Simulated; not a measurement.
Born–Oppenheimer molecular dynamics of CH6Si (8 atoms, charge 0, multiplicity 1). It starts at the highest image of a converged band. Of that band: Neighbouring images differ by up to 1.4 eV, so the band resolves the path poorly. A vibrational analysis at the climbing image gives one clearly imaginary mode, 1111i cm⁻¹: a first-order saddle point.

Method: RKS PBE-D4/def2-SVP.

```yaml
ensemble: NVE (velocity Verlet)
time_step: 0.5 fs
steps_asked: 200
starting_velocities_drawn_for: 300 K
seed: 3380
```

First frame:

```xyz
8
Properties=species:S:1:pos:R:3
Si 0.270 0.011 -0.487
C 1.005 -0.002 1.689
H 0.064 -0.329 2.161
H 1.819 -0.700 1.964
H 1.263 1.034 1.970
H 1.599 -0.042 0.270
H -0.536 1.230 -0.113
H -0.581 -1.201 -0.192
```

(1) How far do the bonds stretch over the last three quarters of this one trajectory? (Pairs bonded in most of those frames.)

## Answers

(1) 
```json
{"bond": "Si1–C2", "mean (Å)": "1.959", "spread (Å)": "0.178", "shortest": "1.69", "longest": "2.23"}
{"bond": "Si1–H6", "mean (Å)": "1.584", "spread (Å)": "0.134", "shortest": "1.33", "longest": "1.77"}
{"bond": "Si1–H7", "mean (Å)": "1.544", "spread (Å)": "0.075", "shortest": "1.40", "longest": "1.68"}
{"bond": "Si1–H8", "mean (Å)": "1.530", "spread (Å)": "0.030", "shortest": "1.47", "longest": "1.59"}
{"bond": "C2–H3", "mean (Å)": "1.115", "spread (Å)": "0.019", "shortest": "1.08", "longest": "1.16"}
{"bond": "C2–H4", "mean (Å)": "1.115", "spread (Å)": "0.016", "shortest": "1.09", "longest": "1.15"}
{"bond": "C2–H5", "mean (Å)": "1.112", "spread (Å)": "0.009", "shortest": "1.09", "longest": "1.13"}
```

Mean temperature of the second half: 1806 K. The conserved energy stayed within 0.46 meV per atom of its start (net change -0.025 meV per atom), so the integration is sound. The kinetic energy rose, since the run started high on the potential surface and went downhill. A run of 0.1 ps of so small a system gives no equilibrium averages. The orbitals stay closed-shell, which can raise the energy where a bond breaks towards radicals; this wasn't checked here.

The run took 4.1 min on 1 thread of Arm Neoverse V1, on a shared host, peak memory 0.099 GiB.
